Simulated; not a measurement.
We consider rock-salt MgSe, described by LDA (plane waves, PAW).

Numerical settings: plane-wave cutoff 500 eV, 12×12×12 k mesh, gaussian smearing 0.02 eV, scalar-relativistic PAW data made under PBE.

Cell (relaxed at this level):

```yaml
crystal:
  lattice:
    - [0.00000, 2.69597, 2.69597]
    - [2.69597, 0.00000, 2.69597]
    - [2.69597, 2.69597, 0.00000]
  atoms:
    - { symbol: Mg, position: [0.00000, 0.00000, 0.00000] }
    - { symbol: Se, position: [0.50000, 0.50000, 0.50000] }
```

**Question.** What does this level give for the band gap?

**Answer.** 
* **band gap**: 1.72 eV (on the SCF k mesh)

Spin–orbit coupling is not included.

Computed values are for the static lattice.

Computing time: roughly 16 core-seconds.
